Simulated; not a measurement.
## Nudged elastic band run: CH7BO

Input:

```yaml
crystal:
  periodic: [false, false, false]
  atoms:
    - { symbol: B, position_ang: [0.24417, 0.113661, 0.755434] }
    - { symbol: C, position_ang: [-0.194251, 1.196546, 1.807386] }
    - { symbol: H, position_ang: [-1.10845, 0.950904, 2.376018] }
    - { symbol: H, position_ang: [0.623679, 1.367999, 2.531953] }
    - { symbol: H, position_ang: [-0.351231, 2.170414, 1.307928] }
    - { symbol: H, position_ang: [1.21994, 0.262616, 0.057213] }
    - { symbol: O, position_ang: [-0.421411, -1.056391, 0.549589] }
    - { symbol: H, position_ang: [-1.199698, -1.153279, 1.118909] }
    - { symbol: H, position_ang: [-0.483004, -3.286251, -0.63765] }
    - { symbol: H, position_ang: [-0.601444, -3.984918, -0.920379] }
basis:
  gaussian: { orbitals: cc-pVDZ }
hamiltonian:
  xc: b3lyp
neb:
  order_check: false
  images: 5
  f_tol: 0.05
  max_iterations: 60
  final_atoms:
    - { symbol: B, position_ang: [-0.04173707, -1.33683235, -0.74410265] }
    - { symbol: C, position_ang: [0.0051997, 0.67858884, 2.57683454] }
    - { symbol: H, position_ang: [-0.98832451, 0.68486913, 3.05001643] }
    - { symbol: H, position_ang: [0.71414113, 1.23877652, 3.20511423] }
    - { symbol: H, position_ang: [-0.05664972, 1.15053775, 1.5845513] }
    - { symbol: H, position_ang: [0.87244301, -0.63822089, -1.10378688] }
    - { symbol: O, position_ang: [-1.26937122, -0.97152429, -1.18114122] }
    - { symbol: H, position_ang: [-1.97462294, -1.55604987, -0.86982271] }
    - { symbol: H, position_ang: [0.11328976, -2.30960886, -0.04066823] }
    - { symbol: H, position_ang: [0.35393186, -0.35923496, 2.4694062] }
  initial_path:
    images:
      - { positions_ang: [[0.24417, 0.113661, 0.755434], [-0.194251, 1.196546, 1.807386], [-1.10845, 0.950904, 2.376018], [0.623679, 1.367999, 2.531953], [-0.351231, 2.170414, 1.307928], [1.21994, 0.262616, 0.057213], [-0.421411, -1.056391, 0.549589], [-1.199698, -1.153279, 1.118909], [-0.483004, -3.286251, -0.63765], [-0.601444, -3.984918, -0.920379]] }
      - { positions_ang: [[0.16181173, -0.03212326, 0.48242047], [-0.18267894, 0.93598555, 1.78302709], [-1.10635566, 0.65365956, 2.31739314], [0.65044646, 0.93963793, 2.4705475], [-0.29071998, 1.95477089, 1.43190532], [1.16349109, 0.06694276, -0.16748017], [-0.660273, -0.98989412, 0.1303612], [-1.29331507, -1.31905813, 0.68402152], [-0.3029486, -2.67336202, -0.12081863], [-0.41115802, -2.95525818, -0.06497643]] }
      - { positions_ang: [[0.07945346, -0.17790751, 0.20940694], [-0.17110688, 0.67542511, 1.75866818], [-1.10426132, 0.35641513, 2.25876827], [0.67721392, 0.51127687, 2.40914199], [-0.23020897, 1.73912778, 1.55588264], [1.10704218, -0.12873048, -0.39217333], [-0.899135, -0.92339724, -0.2888666], [-1.38693215, -1.48483725, 0.24913404], [-0.12289321, -2.06047304, 0.39601273], [-0.22087204, -1.92559836, 0.79042613]] }
      - { positions_ang: [[-0.00290481, -0.32369177, -0.06360659], [-0.15953482, 0.41486466, 1.73430927], [-1.10216698, 0.05917069, 2.20014341], [0.70398138, 0.0829158, 2.34773649], [-0.16969795, 1.52348467, 1.67985995], [1.05059327, -0.32440372, -0.6168665], [-1.13799699, -0.85690036, -0.7080944], [-1.48054922, -1.65061638, -0.18575343], [0.05716219, -1.44758407, 0.9128441], [-0.03058606, -0.89593853, 1.6458287]] }
      - { positions_ang: [[-0.0158489, -0.6614053, -0.29043861], [-0.10462331, 0.50277272, 2.01515103], [-1.06421949, 0.26773683, 2.48343442], [0.70736796, 0.46820271, 2.63352907], [-0.13201521, 1.39916903, 1.6480904], [0.99120985, -0.42900944, -0.77917329], [-1.1817884, -0.89510834, -0.86577668], [-1.64524046, -1.61909421, -0.41377653], [0.07587138, -1.73492566, 0.59500666], [0.09758658, -0.71703734, 1.92035453]] }
      - { positions_ang: [[-0.02879298, -0.99911882, -0.51727063], [-0.0497118, 0.59068078, 2.29599278], [-1.026272, 0.47630298, 2.76672542], [0.71075455, 0.85348961, 2.91932165], [-0.09433246, 1.27485339, 1.61632085], [0.93182643, -0.53361516, -0.94148009], [-1.22557981, -0.93331632, -1.02345895], [-1.8099317, -1.58757204, -0.64179962], [0.09458057, -2.02226726, 0.27716921], [0.22575922, -0.53813615, 2.19488036]] }
      - { positions_ang: [[-0.04173707, -1.33683235, -0.74410265], [0.0051997, 0.67858884, 2.57683454], [-0.98832451, 0.68486913, 3.05001643], [0.71414113, 1.23877652, 3.20511423], [-0.05664972, 1.15053775, 1.5845513], [0.87244301, -0.63822089, -1.10378688], [-1.26937122, -0.97152429, -1.18114122], [-1.97462294, -1.55604987, -0.86982271], [0.11328976, -2.30960886, -0.04066823], [0.35393186, -0.35923496, 2.4694062]] }
```

Launched with:

```bash
$ dft run input.yaml --threads 1 --pin off --max-ram 2048MiB --backend cpu --events-out ev --progress --plain --runs-dir out
```

Output, in part (warnings, iteration lines, the closing report on the highest movable image, with atoms numbered from 0):

```
NEB end point (image 0): max|allowed force component| = 9.133e-3 eV/Å (the criterion of neb.relax_end_points is 1.000e-2)
NEB end point (image 6): max|allowed force component| = 1.960e-2 eV/Å (the criterion of neb.relax_end_points is 1.000e-2)
NEB iter   1: max|band force component| = 1.104e2 eV/Å  barrier→ = 14.3284 eV  barrier← = 14.5125 eV  Δτ_max = 0.2000 Å  (159 SCF iters)
NEB iter   2: max|band force component| = 1.106e1 eV/Å  barrier→ = 2.7151 eV  barrier← = 2.8993 eV  Δτ_max = 0.2000 Å  (140 SCF iters)
NEB iter   3: max|band force component| = 8.657e0 eV/Å  barrier→ = 2.1395 eV  barrier← = 2.3236 eV  Δτ_max = 0.2000 Å  (134 SCF iters)
NEB iter   4: max|band force component| = 3.836e0 eV/Å  barrier→ = 1.4559 eV  barrier← = 1.6400 eV  Δτ_max = 0.1999 Å  (131 SCF iters)
NEB iter   5: max|band force component| = 7.515e0 eV/Å  barrier→ = 1.7165 eV  barrier← = 1.9006 eV  Δτ_max = 0.1000 Å  (134 SCF iters)
NEB iter   6: max|band force component| = 1.940e0 eV/Å  barrier→ = 0.9381 eV  barrier← = 1.1222 eV  Δτ_max = 0.2000 Å  (118 SCF iters)
NEB iter   7: max|band force component| = 8.015e-1 eV/Å  barrier→ = 1.3408 eV  barrier← = 1.5250 eV  Δτ_max = 0.1920 Å  (125 SCF iters)
NEB iter   8: max|band force component| = 5.781e0 eV/Å  barrier→ = 1.8285 eV  barrier← = 2.0126 eV  Δτ_max = 0.1036 Å  (125 SCF iters)
NEB iter   9: max|band force component| = 8.347e-1 eV/Å  barrier→ = 1.9441 eV  barrier← = 2.1283 eV  Δτ_max = 0.1995 Å  (127 SCF iters)
NEB iter  10: max|band force component| = 1.476e0 eV/Å  barrier→ = 2.0538 eV  barrier← = 2.2380 eV  Δτ_max = 0.1017 Å  (127 SCF iters)
NEB iter  11: max|band force component| = 5.657e-1 eV/Å  barrier→ = 2.0490 eV  barrier← = 2.2331 eV  Δτ_max = 0.1998 Å  (123 SCF iters)
NEB iter  12: max|band force component| = 5.619e-1 eV/Å  barrier→ = 1.9522 eV  barrier← = 2.1363 eV  Δτ_max = 0.1129 Å  (123 SCF iters)
NEB iter  13: max|band force component| = 5.190e-1 eV/Å  barrier→ = 1.9103 eV  barrier← = 2.0944 eV  CI = image 4  Δτ_max = 0.1788 Å  (121 SCF iters)
NEB iter  14: max|band force component| = 5.190e-1 eV/Å  barrier→ = 1.9423 eV  barrier← = 2.1264 eV  CI = image 4  Δτ_max = 0.1852 Å  (121 SCF iters)
NEB iter  15: max|band force component| = 5.165e-1 eV/Å  barrier→ = 1.9280 eV  barrier← = 2.1122 eV  CI = image 4  Δτ_max = 0.1453 Å  (116 SCF iters)
NEB iter  16: max|band force component| = 2.139e-1 eV/Å  barrier→ = 1.9193 eV  barrier← = 2.1034 eV  CI = image 4  Δτ_max = 0.0886 Å  (115 SCF iters)
NEB iter  17: max|band force component| = 1.693e-1 eV/Å  barrier→ = 1.9156 eV  barrier← = 2.0997 eV  CI = image 4  Δτ_max = 0.0403 Å  (115 SCF iters)
NEB iter  18: max|band force component| = 1.264e-1 eV/Å  barrier→ = 1.9137 eV  barrier← = 2.0978 eV  CI = image 4  Δτ_max = 0.0736 Å  (117 SCF iters)
NEB iter  19: max|band force component| = 1.938e-1 eV/Å  barrier→ = 1.9132 eV  barrier← = 2.0973 eV  CI = image 4  Δτ_max = 0.0366 Å  (115 SCF iters)
NEB iter  20: max|band force component| = 9.839e-2 eV/Å  barrier→ = 1.9129 eV  barrier← = 2.0971 eV  CI = image 4  Δτ_max = 0.0270 Å  (115 SCF iters)
NEB iter  21: max|band force component| = 3.199e-2 eV/Å  barrier→ = 1.9127 eV  barrier← = 2.0968 eV  CI = image 4  Δτ_max = 0.0000 Å  (229 SCF iters)
Total energy: -3873.68047701 eV, -142.3551318551 hartree
Atom 0 at     0.074859    -0.727133     0.205493 Å, force     0.018606    -0.003928     0.026860 eV/Å
Atom 1 at    -0.204862     0.265308     1.707809 Å, force    -0.002330     0.005527    -0.007691 eV/Å
Atom 2 at    -1.005534    -0.040586     2.402725 Å, force    -0.001594    -0.001108     0.001617 eV/Å
Atom 3 at     0.691821     0.554336     2.275152 Å, force     0.005277     0.003054     0.000939 eV/Å
Atom 4 at    -0.558397     1.145870     1.151520 Å, force    -0.000659    -0.004173     0.003441 eV/Å
Atom 5 at     1.063264    -0.240966    -0.284217 Å, force     0.000375     0.000922     0.002454 eV/Å
Atom 6 at    -1.107703    -0.918249    -0.540788 Å, force    -0.019352    -0.017967    -0.023947 eV/Å
Atom 7 at    -1.892089    -0.516362    -0.152453 Å, force     0.006905     0.009328     0.008597 eV/Å
Atom 8 at     0.504649    -1.862268     0.731718 Å, force    -0.004254     0.013480    -0.007077 eV/Å
Atom 9 at     0.162290    -1.078649     1.449442 Å, force    -0.002972    -0.005135    -0.005193 eV/Å
Dipole moment:    -0.170151     0.215211     0.562907 e Å
```

The run converged. Neighbouring images differ by up to 2.0 eV, so the band resolves the path poorly. A vibrational analysis at the climbing image gives 2 clearly imaginary modes (1207i, 313i cm⁻¹): a point of higher order. A lower path may pass nearby, or the ends, which weren't checked, may share the extra mode. The orbitals stay closed-shell, which can raise the energy where a bond breaks towards radicals; this wasn't checked here.

Final band (atoms are numbered from 1 in the order of the input):

```tsv
image	path coordinate (Å)	energy (kcal/mol)	B1–C2 (Å)	H9–H10 (Å)	B1–H9 (Å)
0	0.00	0.0	1.57	0.76	3.75
1	1.77	0.3	1.57	0.76	3.61
2	3.53	0.7	1.57	0.76	3.23
3	5.30	2.5	1.58	0.76	2.69
4	7.07	44.1	1.82	1.12	1.32
5	8.75	-1.7	2.94	2.16	1.21
6	10.44	-4.2	3.88	3.19	1.21
```

Time of the run: 3.1 min on 1 thread of Intel(R) Xeon(R) Platinum 8488C (Sapphire Rapids), on a shared host, peak memory 0.14 GiB.
